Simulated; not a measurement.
C3H4OS can be A, `C=CSC=O`, or B, `C#CSCO`.

Computed with an electronic-structure code on PBE0-D4/def2-TZVP structures; ΔE is electronic, products minus reactants. CBS: MP2 limit from def2 TZ/QZ plus the TZ coupled-cluster correction, frozen cores. Functionals use def2-TZVPP. One conformer a species, not always the lowest.

A:

```xyz
9

C     1.259   -1.310   -0.641
C     0.535   -0.280   -0.225
S    -1.121   -0.428    0.301
C    -1.482    1.249    0.705
O    -0.735    2.180    0.613
H     2.284   -1.159   -0.957
H     0.868   -2.321   -0.683
H     0.915    0.735   -0.179
H    -2.522    1.335    1.067
```

B:

```xyz
9

C    -2.344    0.325   -0.705
C    -1.259   -0.190   -0.790
S     0.231   -0.934   -0.974
C     1.072   -0.416    0.564
O     1.336    0.940    0.660
H    -3.301    0.784   -0.624
H     0.441   -0.687    1.408
H     1.976   -1.038    0.567
H     1.849    1.215   -0.106
```

Question: Which isomer does CCSD(T)/CBS put lower? Give the gap. (An estimate is asked.)

Answer: Computed: A, by 128.7 kJ/mol.

Question: Give E(B) − E(A) in kJ/mol with CCSD(T)/def2-SVP, B2PLYP, HF/def2-TZVPP, r2SCAN-D4, LDA (SPW92), ωB97M-V, MP2/def2-TZVPP. (Estimate.)

Answer: The calculation gave: CCSD(T)/def2-SVP 154.7, B2PLYP 137.7, HF/def2-TZVPP 132.0, r2SCAN-D4 152.4, LDA (SPW92) 149.2, ωB97M-V 134.7, MP2/def2-TZVPP 123.4. None reverses the order clearly.

Question: Does the order hold for the free energy at 298.15 K (harmonic terms from PBE0-D4)? (Best estimate.)

Answer: The calculation gave: Yes: G(B) − G(A) = +127.6 kJ/mol, for one conformer each.

Largest T1 diagnostic: 0.016.

From BLYP to BHLYP (50 % exact exchange), in def2-TZVPP and without D4, E(B) − E(A) moves by −14.1 kJ/mol. Leaving LDA and LC-ωPBE aside and taking each functional with its dispersion term where it has one, the values, not all of them listed here, spread over 23.4 kJ/mol, from PBE-QIDH to revPBE-D4. LDA lies −4.3 kJ/mol from PBE without D4.

Wall times of runs on species here (9 atoms): revPBE-D4/def2-TZVPP single point (2 runs), 2.5 to 3.1 s each; LC-wPBE/def2-TZVPP single point (2 runs), 3.2 to 3.8 s each; CCSD(T)/def2-SVP single point (2 runs), 5.5 to 6.5 s each; B97M-V/def2-TZVPP single point (2 runs), 11 to 15 s each; PBE0-D4/def2-TZVP relaxation (2 runs), 41 s each; PBE0-D4/def2-TZVP vibrational analysis (2 runs), 2.8 to 3.2 min each. They ran on 2 threads of Arm Neoverse V1 or Arm Neoverse V2. The hosts were shared, so the times are rough. The program was a development build.
